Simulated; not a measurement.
Abridged output of a molecular run:

```
Functional definition: HF
932 factors; integrals over basis functions are off by at most 1.3e-3 eV
mean field evaluation 1: about -15996.5629 eV, gradient 4.0e1 eV
mean field evaluation 2: about -15996.6839 eV, gradient 4.0e1 eV
mean field evaluation 4: about -16000.6179 eV, gradient 4.4e0 eV
mean field evaluation 8: about -16000.7167 eV, gradient 5.9e-1 eV
mean field evaluation 16: about -16000.7205 eV, gradient 1.8e-6 eV
mean field -16000.72046334 eV, -588.0156313499 hartree, gradient 1.8e-6 eV, S^2 0.000000; 0 other end points of the search recorded, 0 dependent functions left out
9 core orbitals not correlated: weight in the atoms' cores, before any rotation towards them, 1.000 or more for the frozen orbitals, at most 0.000 for the correlated occupied ones
reference -16000.72046334 eV, -588.0156313499 hartree; 14, 14 occupied and 71, 71 virtual orbitals, 932 factors
second order -19.22612886 eV of doubles, -0.00000000 eV of singles
cycle   1  -19.55592468 eV  change   -3.3e-1 eV  update   1.2e-1
cycle   2  -20.14009745 eV  change   -5.8e-1 eV  update   4.0e-2
cycle   3  -20.31337114 eV  change   -1.7e-1 eV  update   2.2e-2
cycle   4  -20.30964201 eV  change    3.7e-3 eV  update   5.6e-3
cycle   5  -20.30838482 eV  change    1.3e-3 eV  update   2.4e-3
cycle   6  -20.30900194 eV  change   -6.2e-4 eV  update   7.6e-4
cycle   7  -20.30855205 eV  change    4.5e-4 eV  update   3.6e-4
cycle   8  -20.30842160 eV  change    1.3e-4 eV  update   1.4e-4
cycle   9  -20.30843994 eV  change   -1.8e-5 eV  update   6.4e-5
cycle  10  -20.30842706 eV  change    1.3e-5 eV  update   1.8e-5
perturbative correction -0.76706279 eV, -0.0281890377 hartree
Total energy: -16021.79595320 eV, -588.7901413167 hartree
```

Its atoms:

```xyz
9

C     0.2347    1.9108   -0.0806
C     0.0824    0.6173    0.1669
S    -0.1072   -0.5785   -1.0886
C    -0.2578   -2.0425   -0.1190
O    -0.2285   -2.1117    1.0757
H     0.3484    2.6088    0.7397
H     0.2518    2.3160   -1.0858
H     0.0636    0.2000    1.1686
H    -0.3873   -2.9202   -0.7768
```

(1) Which basis set was used?
A. def2-TZVPP
B. def2-SVP
C. def2-SVPD
D. def2-QZVPP

(2) Write the keys of the input that set method, charge and spin (a neutral closed shell needs none for the last two).

## Answers

(1) B. It gives 94 functions.

(2) 
```yaml
correlation: {method: ccsd_t}
```

Wall-clock times of runs on this molecule (9 atoms): CCSD(T)/def2-SVP single point, 6.5 s; CCSD(T)/def2-TZVPP single point, 3 min. They ran on 2 threads of Arm Neoverse V1. The hosts were shared, so the times are rough. The program was a development build.
